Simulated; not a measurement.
We consider spinel ZnGa2O4, described by r²SCAN (PAW).

Settings: plane-wave cutoff 560 eV, 8×8×8 k mesh, Fermi–Dirac smearing 0.01 eV, scalar-relativistic PAW data made under PBE.

Cell (measured lattice):

```
CELL_PARAMETERS angstrom
      0.00000     4.16790     4.16790
      4.16790     0.00000     4.16790
      4.16790     4.16790     0.00000
ATOMIC_POSITIONS crystal
  Zn 0.00000 0.00000 0.00000
  Zn 0.25000 0.25000 0.25000
  Ga 0.62500 0.12500 0.62500
  Ga 0.12500 0.62500 0.62500
  Ga 0.62500 0.62500 0.12500
  Ga 0.62500 0.62500 0.62500
  O  0.38630 0.84110 0.38630
  O  0.40890 0.86370 0.86370
  O  0.38630 0.38630 0.84110
  O  0.86370 0.40890 0.86370
  O  0.38630 0.38630 0.38630
  O  0.86370 0.86370 0.86370
  O  0.84110 0.38630 0.38630
  O  0.86370 0.86370 0.40890
```

Question: Give the computed band gap and smallest direct gap on the k points sampled.

Answer: 
- band gap = 3.21 eV (indirect)
- smallest direct gap on the k points sampled = 3.39 eV

Note: cell and atoms aren't relaxed at this level (largest force component 0.08 eV/Å, pressure -0.8 GPa).

Spin–orbit coupling is not included.

Static lattice: no zero-point or thermal effects.

Computing time: roughly 100 core-seconds.
